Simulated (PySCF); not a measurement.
Identify the unknown among the candidates.

All candidates are C3H4FNO.

* Polarisability: 52.4 au [CAM-B3LYP/def2-SVPD]
* Dipole: 2.17 D [CAM-B3LYP/def2-SVPD]
* Rotational structure: rotational constants A, B, C: 14.749, 1.744, 1.560 GHz [GFN2-xTB]
* UV, strongest line: among the 8 lowest singlet transitions: S2 at 6.09 eV (204 nm, f = 0.513) [TDDFT CAM-B3LYP/def2-SVPD]
* Triplet: lowest triplet excitation (Tamm–Dancoff): 3.92 eV [TDA CAM-B3LYP/def2-SVPD]
* UV, first state: lowest singlet excitation: 5.51 eV (225 nm, f = 0.001) [TDDFT CAM-B3LYP/def2-SVPD]

Electronic properties: PySCF, gas phase, density fitting. Levels stand in brackets. Isolated species at its GFN2-xTB geometry (one conformer only).

**Question.** Which candidate is it?
A. `N#CCOCF`
B. `CO[C@H](F)C#N`
C. `O=CN/C=C\F`

**Answer.** C. It is `O=CN/C=C\F`. Numbering: `[O:1]=[CH:2][NH:3]/[CH:4]=[CH:5]\[F:6]`. Its formula, C3H4FNO, gives 2 degrees of unsaturation: 0 rings and 2 π bonds in the structure found. The optimised geometry has point group Cs and is an asymmetric top.

The others, at the same levels:
- `CO[C@H](F)C#N` fails: its computed lowest singlet excitation is 7.62 eV (163 nm, f = 0.002) (against 5.51 eV), lowest triplet excitation (Tamm–Dancoff) is 6.33 eV (against 3.92 eV) and strongest line among the 8 lowest singlet transitions is S5 at 8.41 eV (147 nm, f = 0.039) (against S2 at 6.09 eV).
- `N#CCOCF` fails: its computed lowest singlet excitation is 7.41 eV (167 nm, f = 0.001) (against 5.51 eV), lowest triplet excitation (Tamm–Dancoff) is 6.37 eV (against 3.92 eV) and strongest line among the 8 lowest singlet transitions is S6 at 8.99 eV (138 nm, f = 0.010) (against S2 at 6.09 eV).

Each candidate is one conformer, not necessarily the lowest. Dipoles, sizes and rotational constants follow the conformer. The torsions of the flexible species, by atom-mapped SMILES:
- `[O:1]=[CH:2][NH:3]/[CH:4]=[CH:5]\[F:6]`: O1–C2–N3–C4 0°, C2–N3–C4–C5 180°
- `[CH3:1][O:2][C@H:3]([F:4])[C:5]#[N:6]`: C1–O2–C3–F4 -68°
- `[N:1]#[C:2][CH2:3][O:4][CH2:5][F:6]`: C2–C3–O4–C5 -67°, C3–O4–C5–F6 -68°

Time and hardware: 3 timed runs behind this (TDDFT CAM-B3LYP/def2-SVPD; inputs of 10 atoms) took 19 to 32 s of wall time each, on one thread of Arm Neoverse N1 or Arm Neoverse V1 (where recorded). Some hosts were shared, so the times are rough.
